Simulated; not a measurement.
Input file:

```yaml
crystal:
  periodic: [false, false, false]
  atoms:
    - {symbol: Mo, position_ang: [0.000000, 0.000000, 0.000000]}
    - {symbol: H, position_ang: [0.000000, 0.000000, 3.583000]}
basis:
  gaussian: {orbitals: def2-SVP, point_charges: [{charge: 1.00, position_ang: [3.829, -0.164, -0.389]}]}
total_charge: 1
magnetization: {spin_polarized: true, initial_magnetization: 2}
hamiltonian: {xc: hf}
accuracy: high
frozen_core: true
output: {orbitals: {seedname: orbitals}}
```

```sh
$ dft run in.yaml --threads 1 --pin off --events-out ev --progress --plain --max-ram 2393MiB
```

Task: One thing in this input was set wrong on purpose, beside settings that are merely unusual. What is the gravest fault, and what does the program do?

Result: Unknown input key. How the run ends: refused.
```
Error: YAML parse error: error: line 12 column 1: unknown field `frozen_core`, expected one of crystal, accuracy, basis, kpoints, hamiltonian, magnetization, projection, total_charge, correlation, batch, efield, external_charges, scf, relax, neb, saddle, md, ramp, phonons, dielectric, real_time, elastic, magnetic_configurations, gw, evaluate, workflow, output, checkpoint, execution
  --> <input>:12:1
   |
10 | hamiltonian: {xc: hf}
11 | accuracy: high
12 | frozen_core: true
   | ^ unknown field `frozen_core`, expected one of crystal, accuracy, basis, kpoints, hamiltonian, magnetization, projection, total_charge, correlation, batch, efield, external_charges, scf, relax, neb, saddle, md, ramp, phonons, dielectric, real_time, elastic, magnetic_configurations, gw, evaluate, workflow, output, checkpoint, execution
13 | output: {orbitals: {seedname: orbitals}}
   |
```

Timing: the run behind this (2 atoms in its input) lasted 0.03 s of wall time on one thread of Arm Neoverse V1. The host was shared, and the program was a development build.
